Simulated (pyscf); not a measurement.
Single points on ωB97X-D3(BJ)/def2-SVP structures (PySCF, gas phase).

Question: For the elementary gas-phase step HO–SiH₂–O–In(Cl)–Cl (SMILES O[SiH2][O][In]([Cl])[Cl]) + H₂ (SMILES [H][H]) → HO–SiH₃ (SMILES O[SiH3]) + HO–In(Cl)–Cl (SMILES [OH][In]([Cl])[Cl]) (singlet surface; In–O, H–H, O–Si broken, H–O, In–O, H–Si formed), what barrier and reaction energy does ωB97M-D3(BJ)/def2-TZVP give, measured from the separated reactants?

Answer: ΔE‡ = 36.1 kcal/mol, ΔE = +31.2 kcal/mol. Zero-point energy shifts the barrier by +2.6 kcal/mol. It is a multi-bond step, with an imaginary mode of 1542i cm⁻¹. On the reactant side the descent ends in a weak adduct with H₂ that keeps the In–O contact inside HO–SiH₂–O–In(Cl)–Cl, 1.1 kcal/mol under the separated species and 38.1 kcal/mol under the saddle at ωB97X-D3(BJ)/def2-TZVP. On the product side the descent ends in an adduct with a In–O, O–Si contact, 23.1 kcal/mol under the separated species and 24.1 kcal/mol under the saddle at ωB97X-D3(BJ)/def2-TZVP. The In–O bond counted as formed is already present as a longer contact within the separated HO–SiH₂–O–In(Cl)–Cl. What is counted as broken (In–O, O–Si) persists as a longer contact in the product adduct; parting that adduct is a step of its own. At the saddle there is also a short H–Si contact that neither side keeps. HO–SiH₂–O–In(Cl)–Cl is closed to a four-membered ring by a dative In–O contact from its OH group, which also brings In and Si close together. This is the saddle that the search found; another between the same sides may lie lower. Elements past Kr carry the def2 core potentials, without spin-orbit coupling.
